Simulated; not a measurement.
# GaS (P6₃/mmc, No. 194)

All values below come from r²SCAN+rVV10 (plane waves, PAW).

Numerical settings: plane-wave cutoff 560 eV, 12×12×4 k mesh (along the axes of the cell as run), Fermi–Dirac smearing 0.01 eV, scalar-relativistic PAW data made under PBE.

Cell (relaxed at this level):

```
CELL_PARAMETERS angstrom
      3.57987     0.00000     0.00000
     -1.78994     3.10026     0.00000
      0.00000     0.00000    15.56814
ATOMIC_POSITIONS crystal
  Ga 0.33333 0.66667 0.17171
  Ga 0.66667 0.33333 0.67171
  Ga 0.33333 0.66667 0.32829
  Ga 0.66667 0.33333 0.82829
  S  0.33333 0.66667 0.60288
  S  0.66667 0.33333 0.10288
  S  0.33333 0.66667 0.89712
  S  0.66667 0.33333 0.39712
```

```
Item                                                      Value
-------------------------------------------  ------------------
band gap                                     1.87 eV (indirect)
smallest direct gap on the k points sampled             2.24 eV
```

Spin–orbit coupling is not included.
